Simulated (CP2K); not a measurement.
# C2H2F2N (SMILES [H]/N=[C]/C(F)F) at PM3

Aim: the vertical electron affinity of C2H2F2N at PM3, from 2 runs. 

Program for the calculation: CP2K 2026.2.

3 further runs of the same task are left out: 3 set aside as unsound or not needed.

**1. The structure to begin with**

C2H2F2N has 7 atoms, charge 0, and is taken as a doublet. SMILES: `[H]/N=[C]/C(F)F`. The coordinates come from a GFN2-xTB relaxation. This is one conformer, not always the lowest.

Bond lengths: N1–C2 1.228 Å, C2–C3 1.478 Å, C3–F4 1.354 Å, C3–F5 1.362 Å, N1–H6 1.012 Å, C3–H7 1.106 Å. Angles: N1–C2–C3 127.9°, C2–C3–F4 111.2°, C2–C3–F5 114.4°, F4–C3–F5 105.8°, C2–N1–H6 122.4°, C2–C3–H7 109.6°, F4–C3–H7 107.6°, F5–C3–H7 108.0°.

**2. Energy and forces at PM3**

The input, run.inp:

```
&GLOBAL
   PROJECT run
   RUN_TYPE ENERGY_FORCE
   PRINT_LEVEL MEDIUM
&END GLOBAL

&FORCE_EVAL
   METHOD Quickstep
   &DFT
      CHARGE 0
      MULTIPLICITY 2
      UNRESTRICTED_KOHN_SHAM T
      ! Quickstep
      &QS
         METHOD PM3
         EPS_DEFAULT 1.0E-10
         &SE
            &COULOMB
               CUTOFF [angstrom] 50
               RC_RANGE [angstrom] 0
            &END COULOMB
            &EXCHANGE
               CUTOFF [angstrom] 50
               RC_RANGE [angstrom] 0
            &END EXCHANGE
         &END SE
      &END QS
      ! cluster boundary conditions
      &POISSON
         PERIODIC NONE
         POISSON_SOLVER ANALYTIC
      &END POISSON
      ! self-consistent field
      &SCF
         SCF_GUESS ATOMIC
         EPS_SCF 1.0E-07
         MAX_SCF 80
         ADDED_MOS 2
         &DIAGONALIZATION
            ALGORITHM STANDARD
         &END DIAGONALIZATION
         &MIXING
            METHOD DIRECT_P_MIXING
            ALPHA 0.4
         &END MIXING
      &END SCF
      ! extra output
      &PRINT
         &MOMENTS
            PERIODIC F
            REFERENCE COM
            MAX_MOMENT 1
         &END MOMENTS
         &MO ON
            ENERGIES T
            OCCUPATION_NUMBERS T
            NDIGITS 6
            &EACH
               QS_SCF 0
            &END EACH
            ADD_LAST NUMERIC
         &END MO
         &HIRSHFELD OFF
         &END HIRSHFELD
      &END PRINT
   &END DFT
   &SUBSYS
      ! vacuum box
      &CELL
         ABC [angstrom] 14.4 15.2 14.7
         PERIODIC NONE
      &END CELL
      &COORD
         N     -0.720010     1.261690     0.691610
         C     -0.340580     0.094340     0.644880
         C      0.351670    -0.590410    -0.466910
         F      1.168510    -1.567700    -0.006120
         F      1.138660     0.222660    -1.224650
         H     -1.204550     1.642470     1.494100
         H     -0.393700    -1.063040    -1.132910
      &END COORD
      &TOPOLOGY
         &CENTER_COORDINATES
         &END CENTER_COORDINATES
      &END TOPOLOGY
   &END SUBSYS
   &PRINT
      &FORCES ON
      &END FORCES
   &END PRINT
&END FORCE_EVAL
```

The run is started by

```console
$ OMP_NUM_THREADS=1 cp2k.psmp -i run.inp -o run.out
```

Log:

```text
CP2K| version string:                                       CP2K version 2026.2
[...]
 GLOBAL| Method name                                                        CP2K
[...]
 GLOBAL| Run type                                                   ENERGY_FORCE
[...]
                             - Atoms:                                          7
[...]
                             - Spherical basis functions:                     22
[...]
 Number of electrons:                                                         15
[...]
     1 P_Mix/Diag. 0.40E+00    0.0     0.37225226       -42.6660164902 -4.27E+01
[...]
    31 DIIS/Diag.  0.45E-07    0.0     0.00000005       -48.1045103230 -1.99E-13
  *** SCF run converged in    31 steps ***
  Core-core repulsion energy [eV]:                           2037.06523900330239
  Core Hamiltonian energy [eV]:                             -2199.08900488697736
  Two-electron integral energy [eV]:                        -2293.93305949395835
  Electronic energy [eV]:                                   -3346.05553463395654
  Total energy [eV]:                                        -1308.99029563065415
  Atomic reference energy [eV]:                              1307.13272375199722
  Heat of formation [kcal/mol]:                               -42.83662855289727
[...]
 SE_DIPOLE| Moment [Debye]          2.11992356      -0.67958808      -0.63997268
 SE_DIPOLE| Derivative [a.u.]       0.00000000       0.00000000       0.00000000
 ENERGY| Total FORCE_EVAL ( QS ) energy [hartree]            -48.104510322993647
 FORCES| Atomic forces [hartree/bohr]
 FORCES|   Atom     x               y               z               |f|
 FORCES|      1 -2.09980508E-02  1.75866675E-02  3.54478813E-02   4.47968894E-02
 FORCES|      2  3.02757741E-03  1.15220731E-02 -1.18435823E-02   1.67986558E-02
 FORCES|      3  2.34677090E-03 -1.64844631E-02 -4.70004134E-03   1.73013077E-02
 FORCES|      4  7.29870882E-03  1.86092835E-03 -4.81438749E-03   8.93938094E-03
 FORCES|      5  1.07313323E-03 -7.09116609E-03  6.85023483E-03   9.91776026E-03
 FORCES|      6  9.44226122E-03 -5.44315224E-03 -1.76211434E-02   2.07192880E-02
 FORCES|      7 -2.19040075E-03 -1.95088746E-03 -3.31896160E-03   4.42937055E-03
 FORCES| Sum     5.55111512E-16 -1.83186799E-15 -1.44328993E-15
 FORCES| Total atomic force                                       2.39728491E-15
[...]
```

It took 0.32 s on 1 thread of Arm Neoverse V1, shared host.

**3. The singlet anion**

The input, run.inp:

```
&GLOBAL
    PROJECT_NAME run
    RUN_TYPE ENERGY_FORCE
    PRINT_LEVEL MEDIUM
&END GLOBAL

&FORCE_EVAL
    METHOD Quickstep
    &DFT
        CHARGE -1
        MULTIPLICITY 1
        &QS
            METHOD PM3
            EPS_DEFAULT 1.0E-10
            &SE
                &COULOMB
                    CUTOFF [angstrom] 50
                    RC_RANGE [angstrom] 0
                &END COULOMB
                &EXCHANGE
                    CUTOFF [angstrom] 50
                    RC_RANGE [angstrom] 0
                &END EXCHANGE
            &END SE
        &END QS
        ! no periodic images
        &POISSON
            PERIODIC NONE
            POISSON_SOLVER ANALYTIC
        &END POISSON
        &SCF
            SCF_GUESS ATOMIC
            EPS_SCF 1.0E-07
            MAX_SCF 80
            ADDED_MOS 2
            &DIAGONALIZATION
                ALGORITHM STANDARD
            &END DIAGONALIZATION
            &MIXING
                METHOD DIRECT_P_MIXING
                ALPHA 0.4
            &END MIXING
        &END SCF
        ! extra output
        &PRINT
            &MOMENTS
                PERIODIC F
                REFERENCE COM
                MAX_MOMENT 1
            &END MOMENTS
            &MO ON
                ENERGIES T
                OCCUPATION_NUMBERS T
                NDIGITS 6
                &EACH
                    QS_SCF 0
                &END EACH
                ADD_LAST NUMERIC
            &END MO
            &HIRSHFELD OFF
            &END HIRSHFELD
        &END PRINT
    &END DFT
    &SUBSYS
        ! vacuum box
        &CELL
            ABC [angstrom] 14.4 15.2 14.7
            PERIODIC NONE
        &END CELL
        &COORD
            N     -0.720010     1.261690     0.691610
            C     -0.340580     0.094340     0.644880
            C      0.351670    -0.590410    -0.466910
            F      1.168510    -1.567700    -0.006120
            F      1.138660     0.222660    -1.224650
            H     -1.204550     1.642470     1.494100
            H     -0.393700    -1.063040    -1.132910
        &END COORD
        &TOPOLOGY
            &CENTER_COORDINATES
            &END CENTER_COORDINATES
        &END TOPOLOGY
    &END SUBSYS
    &PRINT
        &FORCES ON
        &END FORCES
    &END PRINT
&END FORCE_EVAL
```

The run is started by

```console
$ OMP_NUM_THREADS=1 cp2k.psmp -i run.inp > run.out 2>&1
```

Log:

```text
CP2K| version string:                                       CP2K version 2026.2
[...]
 GLOBAL| Method name                                                        CP2K
[...]
 GLOBAL| Run type                                                   ENERGY_FORCE
[...]
                             - Atoms:                                          7
[...]
                             - Spherical basis functions:                     22
[...]
 Number of electrons:                                                         30
[...]
     1 P_Mix/Diag. 0.40E+00    0.0     0.75837382       -42.9547977332 -4.30E+01
[...]
    26 DIIS/Diag.  0.53E-07    0.0     0.00000007       -48.1431762279 -3.55E-14
  *** SCF run converged in    26 steps ***
  Core-core repulsion energy [eV]:                           2037.06523900330239
  Core Hamiltonian energy [eV]:                             -2242.12999758481374
  Two-electron integral energy [eV]:                        -2209.95537966062693
  Electronic energy [eV]:                                   -3347.10768741512720
  Total energy [eV]:                                        -1310.04244841182481
  Atomic reference energy [eV]:                              1307.13272375199722
  Heat of formation [kcal/mol]:                               -67.09985001191630
[...]
 SE_DIPOLE| Moment [Debye]         -1.60331348       1.63838200       2.92264014
 SE_DIPOLE| Derivative [a.u.]       0.00000000       0.00000000       0.00000000
 ENERGY| Total FORCE_EVAL ( QS ) energy [hartree]            -48.143176227922133
 FORCES| Atomic forces [hartree/bohr]
 FORCES|   Atom     x               y               z               |f|
 FORCES|      1 -2.07806011E-02  1.01750141E-01 -1.93022065E-02   1.05629067E-01
 FORCES|      2  5.73731801E-03 -9.10540128E-02  4.05043719E-02   9.98216119E-02
 FORCES|      3 -2.69113691E-02  2.54156503E-02  2.69532191E-04   3.70168842E-02
 FORCES|      4  1.56038331E-02 -4.60396807E-03 -3.26923120E-03   1.65940954E-02
 FORCES|      5  1.93570982E-02 -6.71841815E-03 -1.19478277E-02   2.37188739E-02
 FORCES|      6  6.45927360E-03 -2.05741282E-02 -2.34529487E-03   2.16914124E-02
 FORCES|      7  5.34447301E-04 -4.21526457E-03 -3.90934384E-03   5.77382530E-03
 FORCES| Sum     1.33226763E-15 -9.15933995E-16 -1.11022302E-15
 FORCES| Total atomic force                                       1.96124126E-15
[...]
```

It took 0.28 s on 1 thread of Arm Neoverse V1, shared host.

**4. What came out**

At PM3:

| quantity | value |
| --- | --- |
| doublet C2H2F2N: total energy | -48.10451 Eh |
| doublet C2H2F2N: dipole moment | 2.32 D |
| doublet C2H2F2N: HOMO energy (highest over α and β) | -9.75 eV |
| doublet C2H2F2N: LUMO energy (lowest over α and β) | -0.80 eV |
| doublet C2H2F2N: heat of formation at this unrelaxed shape | -42.8 kcal/mol |
| doublet C2H2F2N: largest force on an atom | 2.304 eV/Å |
| singlet anion: total energy | -48.14318 Eh |
| singlet anion: HOMO energy | -1.32 eV |
| singlet anion: LUMO energy | 7.58 eV |
| singlet anion: HOMO–LUMO gap | 8.90 eV |
| singlet anion: heat of formation at this unrelaxed shape | -67.1 kcal/mol |
| singlet anion: largest force on an atom | 5.432 eV/Å |
| vertical electron affinity (to the singlet anion) | 1.052 eV |

What this shows: At fixed nuclei the extra electron is bound by 1.05 eV (102 kJ/mol). The largest force (doublet C2H2F2N) is 2.30 eV/Å: the shape isn't a stationary point for this species at this level. A minimal valence basis can't be trusted even for the sign of an electron affinity.
